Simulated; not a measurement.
# What a trial cell of BIr relaxes into

Level of theory: DFT PBE, scalar-relativistic, plane waves, PAW. Cutoff 420 eV, Γ-centred k mesh, Gaussian smearing, no spin polarisation in the final step.

BIr was placed on the zinc blende structure type (F-43m, No. 216), with B in place of Zn, Ir in place of S, at a guessed volume.

```
CELL_PARAMETERS angstrom
0.00000 2.25451 2.25451
2.25451 0.00000 2.25451
2.25451 2.25451 0.00000
ATOMIC_POSITIONS crystal
B 0.00000 0.00000 0.00000
Ir 0.75000 0.75000 0.75000
```

Steps on the 6×6×6 mesh (2 atoms). 4 of 5 steps are shown, and the free energy counts from the last. Trial steps that were taken back and renewals of the plane-wave basis can be among the rows.

```tsv
step	ΔF (meV/atom)	V (Å³/atom)	P (GPa)
1	179.2	11.46	38.64
2	4.2	12.92	3.50
3	2.2	13.09	0.66
5	0.0	13.13	0.17
```

A final relaxation ran on a 14×14×14 mesh. The relaxed crystal, F-43m (No. 216):

```
B Ir
1.0
     0.00000    2.35871    2.35871
     2.35871    0.00000    2.35871
     2.35871    2.35871    0.00000
B Ir
1 1
Cartesian
  0.0000 0.0000 0.0000
  3.5381 3.5381 3.5381
```

```yaml
Volume_per_atom: 13.12 Å³
Density: 12.85 g/cm³
Energy_over_the_elements: 0.064 eV/atom
Gap_on_the_14×14×14_mesh: 0.41 eV
```

The zero of energy is the elements' standard structures at the same level; no fitted shifts are applied.

The final run used a 14×14×14 mesh on its 2-atom cell and 0.02 eV smearing. Spin–orbit coupling is left out.

Symmetry constrained the relaxation, so the result can be a saddle point.

Cost: 4 runs of about 0.31 core-minutes in all, on Intel Xeon Platinum 8488C (Sapphire Rapids) (shared hosts).